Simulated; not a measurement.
Input (B3LYP-D3(BJ)/def2-TZVP):

Input:
```yaml
crystal:
  periodic: [false, false, false]
  atoms:
    - {symbol: O, position_ang: [-0.01348156, 0.48990698, 0.38597878]}
    - {symbol: F, position_ang: [-0.01030180, -0.53207519, -0.41363195]}
basis:
  gaussian:
    orbitals: def2-TZVP
hamiltonian:
  xc: b3lyp
  dispersion: d3bj
magnetization: {spin_polarized: true, initial_magnetization: 1}
relax: {f_tol: 0.002, max_steps: 150}
```

Output:

```
Functional definition: B3LYP
integrals: 0.01 GiB planned
307 factors; their error is unknown
mean field: 0.13 GiB planned
mean field evaluation 1: about -4759.8654 eV, gradient 1.6e1 eV
mean field evaluation 2: about -4758.8371 eV, gradient 2.5e1 eV
mean field evaluation 4: about -4760.6858 eV, gradient 1.4e0 eV
mean field evaluation 8: about -4760.6932 eV, gradient 3.5e-2 eV
mean field evaluation 16: about -4760.7069 eV, gradient 6.0e-5 eV
mean field -4760.70691213 eV, -174.9527520976 hartree, gradient 6.0e-5 eV, S^2 0.753034; 0 other end points of the search recorded, 0 dependent functions left out
the calculation of the forces begins
reference -4760.70702610 eV, -174.9527562859 hartree; 9, 8 occupied and 53, 54 virtual orbitals, 307 factors
relax step   1: F+E_penalty+E_count = -4760.71641182 eV  Δ(F+E_penalty+E_count) = +0.000e0 eV  max|allowed force component| = 1.886e0 eV/Å  Δτ_max = 0.0000 Å  (29 SCF iters, accepted)
these checks for a lower state are left out or cut short: starts, cluster_reference, orbital_swaps, neighbouring_geometries, increment
integrals: 0.01 GiB planned
307 factors; their error is unknown
mean field: 0.13 GiB planned
mean field -4760.75516142 eV, -174.9545252264 hartree, gradient 1.7e-5 eV, S^2 0.753119; 0 other end points of the search recorded, 0 dependent functions left out
the calculation of the forces begins
reference -4760.75527515 eV, -174.9545294058 hartree; 9, 8 occupied and 53, 54 virtual orbitals, 307 factors
relax step   2: F+E_penalty+E_count = -4760.76466000 eV  Δ(F+E_penalty+E_count) = -4.825e-2 eV  max|allowed force component| = 7.365e-1 eV/Å  Δτ_max = 0.0147 Å  (33 SCF iters, accepted)
these checks for a lower state are left out or cut short: starts, cluster_reference, orbital_swaps, neighbouring_geometries, increment
integrals: 0.01 GiB planned
307 factors; their error is unknown
mean field: 0.13 GiB planned
mean field evaluation 32: about -4760.7651 eV, gradient 1.6e-5 eV
mean field -4760.76509789 eV, -174.9548903851 hartree, gradient 1.6e-5 eV, S^2 0.753196; 0 other end points of the search recorded, 0 dependent functions left out
the calculation of the forces begins
reference -4760.76521145 eV, -174.9548945584 hartree; 9, 8 occupied and 53, 54 virtual orbitals, 307 factors
relax step   3: F+E_penalty+E_count = -4760.77459612 eV  Δ(F+E_penalty+E_count) = -9.936e-3 eV  max|allowed force component| = 7.553e-2 eV/Å  Δτ_max = 0.0098 Å  (36 SCF iters, accepted)
these checks for a lower state are left out or cut short: starts, cluster_reference, orbital_swaps, neighbouring_geometries, increment
integrals: 0.01 GiB planned
307 factors; their error is unknown
mean field: 0.13 GiB planned
mean field -4760.76521247 eV, -174.9548945957 hartree, gradient 1.3e-5 eV, S^2 0.753207; 0 other end points of the search recorded, 0 dependent functions left out
the calculation of the forces begins
reference -4760.76532601 eV, -174.9548987683 hartree; 9, 8 occupied and 53, 54 virtual orbitals, 307 factors
relax step   4: F+E_penalty+E_count = -4760.77471069 eV  Δ(F+E_penalty+E_count) = -1.146e-4 eV  max|allowed force component| = 2.343e-4 eV/Å  Δτ_max = 0.0012 Å  (36 SCF iters, accepted)
integrals: 0.01 GiB planned
307 factors; their error is unknown
mean field: 0.13 GiB planned
mean field evaluation 64: about -4760.7652 eV, gradient 5.9e-6 eV
mean field -4760.76521247 eV, -174.9548945957 hartree, gradient 1.3e-5 eV, S^2 0.753207; 1 other end points of the search recorded, 0 dependent functions left out
the calculation of the forces begins
reference -4760.76532601 eV, -174.9548987683 hartree; 9, 8 occupied and 53, 54 virtual orbitals, 307 factors
Total energy: -4760.77482423 eV, -174.9552478213 hartree
Atom 0 at    -0.013544     0.510130     0.401801 Å, force     0.000001    -0.000234    -0.000183 eV/Å
Atom 1 at    -0.010239    -0.552298    -0.429454 Å, force    -0.000001     0.000234     0.000183 eV/Å
Dipole moment:     0.000014    -0.004535    -0.003548 e Å
```
